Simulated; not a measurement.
Input (HF/def2-TZVP):

Input:
```yaml
crystal:
  periodic: [false, false, false]
  atoms:
    - {symbol: N, position_ang: [-0.00019178, 0.02806202, -0.31964963]}
    - {symbol: O, position_ang: [1.09765687, -0.02347822, 0.13820486]}
    - {symbol: O, position_ang: [-1.09748907, -0.00107604, 0.14148857]}
basis:
  gaussian:
    orbitals: def2-TZVP
hamiltonian:
  xc: {name: HF}
magnetization: {spin_polarized: true, initial_magnetization: 1}
relax: {f_tol: 0.003, max_steps: 100}
```

End of the output:

```
reference -5554.55218815 eV, -204.1260279039 hartree; 12, 11 occupied and 81, 82 virtual orbitals, 546 factors
relax step   5: F+E_penalty+E_count = -5554.55218815 eV  Δ(F+E_penalty+E_count) = -8.379e-6 eV  max|allowed force component| = 1.299e-3 eV/Å  Δτ_max = 0.0004 Å  (60 SCF iters, accepted)
integrals: 0.01 GiB planned
546 factors; their error is unknown
mean field: 0.16 GiB planned
mean field evaluation 128: about -5554.3783 eV, gradient 2.5e0 eV
mean field evaluation 160: about -5545.7229 eV, gradient 1.6e1 eV
mean field -5554.55218815 eV, -204.1260279039 hartree, gradient 6.2e-6 eV, S^2 0.766742; 1 other end points of the search recorded, 0 dependent functions left out
the calculation of the forces begins
reference -5554.55218815 eV, -204.1260279039 hartree; 12, 11 occupied and 81, 82 virtual orbitals, 546 factors
Total energy: -5554.55218815 eV, -204.1260279039 hartree
Atom 0 at    -0.000178     0.026099    -0.297288 Å, force    -0.000001     0.000114    -0.001299 eV/Å
Atom 1 at     1.071786    -0.022233     0.127063 Å, force    -0.000716    -0.000050     0.000651 eV/Å
Atom 2 at    -1.071632    -0.000358     0.130269 Å, force     0.000717    -0.000064     0.000649 eV/Å
Dipole moment:    -0.000079     0.011618    -0.132334 e Å
```

It need not be the lowest isomer of its formula.
